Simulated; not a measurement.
We consider ZnGa2Te4 (I-4, No. 82; cell taken from a computed entry), described by PBE0 (plane waves, PAW).

Run with plane-wave cutoff 460 eV, 6×6×6 k mesh, Fermi–Dirac smearing 0.01 eV, scalar-relativistic PAW data made under PBE.

Cell (relaxed with PBEsol):

```yaml
crystal:
  lattice:
    - [-2.96395, 2.96395, 5.89184]
    - [2.96395, -2.96395, 5.89184]
    - [2.96395, 2.96395, -5.89184]
  atoms:
    - { symbol: Zn, position: [0.00000, 0.00000, 0.00000] }
    - { symbol: Ga, position: [0.50000, 0.50000, 0.00000] }
    - { symbol: Ga, position: [0.25000, 0.75000, 0.50000] }
    - { symbol: Te, position: [0.40560, 0.90434, 0.04028] }
    - { symbol: Te, position: [0.09566, 0.13594, 0.50126] }
    - { symbol: Te, position: [0.86406, 0.36532, 0.95972] }
    - { symbol: Te, position: [0.63468, 0.59440, 0.49874] }
```

Task: Predict the band gap and smallest direct gap on the k points sampled.

Result: 
* **band gap**: 2.28 eV (on the SCF k mesh)
* **smallest direct gap on the k points sampled**: 2.59 eV

Note: cell and atoms aren't relaxed at this level (largest force component 0.19 eV/Å, pressure 1.1 GPa); this cell isn't known to be the ambient phase, and symmetry holds it in the calculation.

Spin–orbit coupling is not included; with these elements it can move the gap by several tenths of an eV or more.

Static lattice: no zero-point or thermal effects.

The result took about 40 core-minutes (a rough figure).
